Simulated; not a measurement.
C₂H₂ClF (`C=C(F)Cl`). Charge 0, multiplicity 1.

Z-matrix (Å, degrees):
```
C
C 1 1.318
H 1 1.081 2 119.5
H 1 1.079 2 120.5 3 -180.0
F 2 1.324 1 122.7 3 0.0
Cl 2 1.709 1 125.5 3 -180.0
```

(1) What are the harmonic wavenumbers in cm⁻¹ at PBE0-D4/def2-TZVP (finite differences of forces, unscaled)? (Estimate.)

(2) Is this a minimum?

(3) Give the ideal-gas thermochemistry at 298.15 K and 1 bar (rigid rotor, harmonic oscillator; point group Cs, symmetry number 1).

(4) Rotational constants (cm⁻¹)?

Answers

(1) Computed: 375, 439, 549, 713, 727, 863, 967, 1215, 1400, 1735, 3201, 3308.

(2) Yes, all 12 modes are real.

(3) Zero-point energy 92.7 kJ/mol; H(298) − E = 105.6 kJ/mol; entropy 281.9 J/(mol·K), of which translation 163.6, rotation 104.3, vibration 13.9; G(298) − E = 21.5 kJ/mol.

(4) 0.3594, 0.1702, 0.1155.

Wall times of runs on this molecule (6 atoms): PBE0-D4/def2-TZVP relaxation, 24 s; PBE0-D4/def2-TZVP vibrational analysis, 73 s. They ran on 2 threads (processor not recorded). The program was a development build.
